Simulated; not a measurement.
**NS⁺, triplet: reading a ladder of total energies**

Geometry: a point of a stretch scan, not a stationary point.

```xyz
2

N     0.0000    0.0000    0.0000
S     0.0000    0.0000    1.2720
```

Basis 6-31G. Only valence electrons are correlated (noble-gas cores frozen), which leaves 10 electrons in 16 orbitals. Prefix R: restricted or restricted open-shell reference.

Full CI is exact within this basis and frozen core; it isn't the basis-set limit.

Runs differ by some tens of microhartree through their thresholds and, for an open shell, their frozen cores, so steps under 0.03 kcal/mol mean nothing.

| level | total energy (hartree) |
| --- | --- |
| RHF | -451.223140 |
| RMP2 | -451.363073 |
| RCCSD | -451.373708 |
| RCCSD(T) | -451.377167 |
| RCCSDT | -451.377702 |
| RCCSDT(Q) | -451.378622 |
| RCCSDTQ | -451.378619 |
| full CI | -451.378690 |

Task: What is the correlation energy at full CI, and what share of it do RMP2 and RCCSD(T) recover?

Result: E(corr) = -451.378690 − (-451.223140) = -0.155550 hartree = -4.233 eV. RMP2: -0.139933 / -0.155550 = 89.96 %. RCCSD(T): -0.154027 / -0.155550 = 99.02 %.

Task: By how many kcal/mol does RCCSD(T) miss full CI (1 hartree = 627.509 kcal/mol), and which steps make up the rest?

Result: -451.377167 − (-451.378690) = 0.001523 hartree = 0.96 kcal/mol. Steps: RCCSDT − RCCSD(T) = -0.34, RCCSDT(Q) − RCCSDT = -0.58, RCCSDTQ − RCCSDT(Q) = 0.00, full CI − RCCSDTQ = -0.04 kcal/mol. Differences between like states or geometries often cancel part of this.

Timing: 23 timed runs behind this (inputs of 2 atoms; 1 unconverged or failed) lasted 0.18 to 40 s of wall time each (median 0.93 s), on one thread of Arm Neoverse V1. For example: CCSD(T)/6-31G (2 runs), 0.72 to 0.81 s each; CCSDT(Q)/6-31G (2 runs), 3.8 to 4.3 s each; CCSDTQ/6-31G (2 runs), 38 to 40 s each. The times give a sense of scale, and aren't a controlled comparison. The hosts were shared, so the times are rough. The program was a development build.
